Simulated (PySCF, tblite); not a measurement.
chlorine and dimethyl ether

A gas-phase complex of chlorine and dimethyl ether; neutral, singlet. The structure comes from a short search (6 tight-binding starts) and was relaxed by PBE0-D3(BJ)/def2-SVPD; another way of binding may lie lower. No frequency run checks that it is a minimum.

Parts: 1 = chlorine (ClCl), atoms 1–2; 2 = dimethyl ether (COC), atoms 3–11.

```xyz
11

Cl    0.971    0.534   -0.274
Cl   -0.611   -0.799   -0.287
C     2.237    3.447   -0.418
O     2.818    2.171   -0.341
C     3.630    1.859   -1.444
H     3.017    4.227   -0.443
H     1.616    3.583    0.474
H     1.604    3.543   -1.317
H     3.052    1.889   -2.385
H     4.473    2.567   -1.518
H     4.019    0.846   -1.293
```
Atoms count from 1 in this order.

```json
{"contact": "Cl2–Cl1···O4", "kind (by geometry)": "halogen bond", "distance (Å)": "2.469", "angle (°)": "178"}
```

Interaction energies are complex less parts, with the parts frozen as they stand in it; counterpoise-corrected, in kcal/mol (PySCF).

Question: Give the interaction energy at each level run.

Answer: 
```
                 level  interaction  superposition error removed
wB97M-D3(BJ)/def2-SVPD        -4.37                        -1.89
 PBE0-D3(BJ)/def2-SVPD        -6.21                        -1.92
```

Question: What holds them together? Decompose the wB97M-D3(BJ)/def2-SVPD energy: frozen parts, their antisymmetrised product, then relaxation.

Answer: electrostatic -13.0, Pauli repulsion +18.1, orbital relaxation -9.6, dispersion correction -1.8 kcal/mol, which sum to the value before the counterpoise correction; the Pauli term holds the exchange-correlation of the frozen density too. Of the attraction, 53 % is electrostatic, 39 % is orbital relaxation, 7 % is dispersion correction.

The parts were also relaxed and run alone, at the levels used for the complex: shieldings by PBE0/pcSseg-2; core levels by delta-SCF with SCAN, pcX-2 on the ionised atom and pcseg-1 elsewhere, spin-free X2C (2p3/2 is the spin-free 2p value less a third of a first-order spin-orbit splitting).

Question: What does binding change?

Answer: 
```
                 property   alone  in the complex  change
         Cl2–Cl1 bond (Å)   2.029           2.068  +0.039
   shielding of Cl1 (ppm)   543.6           461.0   -82.6
    shielding of O4 (ppm)   331.6           293.2   -38.4
   shielding of Cl2 (ppm)   543.6           564.7   +21.1
Cl1 2p3/2 core level (eV)  207.95          206.42   -1.53
    O4 1s core level (eV)  538.54          538.97   +0.42
```

Time and hardware: 5 timed runs behind this (inputs of 11 atoms) took 9.6 to 45 s of wall time each (median 23 s), on one thread of Intel Xeon Platinum 8488C. Of these: PBE0/pcSseg-2 NMR shielding in PySCF, 45 s. The hosts were shared, so the times are rough.
